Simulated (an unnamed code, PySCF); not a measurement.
Species: N2, charge 0, multiplicity 1. SMILES: N#N
Geometry: optimised at B3LYP-D3(BJ)/def2-TZVP (unnamed code).

Quantity: vertical triplet-singlet gap (E(triplet) - E(singlet); each state is the SCF solution reached for its spin; for the triplet the Hartree-Fock reference is unstable and T1 is 0.019), in kJ/mol. Correlated levels leave the core frozen; radicals and triplets are spin-unrestricted; no spin-orbit term is included. Non-relativistic. 

```csv
level,program,vertical triplet-singlet gap (kJ/mol)
RI-HF/aug-cc-pVTZ,unnamed code,638.4
RI-HF/aug-cc-pVQZ,unnamed code,637.3
RI-HF/def2-QZVPPD,unnamed code,637.4
SVWN5/def2-TZVPD,unnamed code,745.0
PBE0/def2-TZVPD,unnamed code,751.3
BHLYP/def2-TZVPD,unnamed code,738.8
M06-2X/def2-TZVPD,PySCF,788.7
wB97M-V/def2-TZVPD,unnamed code,791.2
B2PLYP/def2-TZVPD,unnamed code,805.9
RI-MP2/aug-cc-pVQZ,unnamed code,865.3
CCSD/aug-cc-pVTZ,unnamed code,790.3
CCSD/def2-QZVPPD,unnamed code,791.2
CCSD(T)/aug-cc-pVDZ,unnamed code,790.6
CCSD(T)/def2-TZVPPD,unnamed code,789.6
```
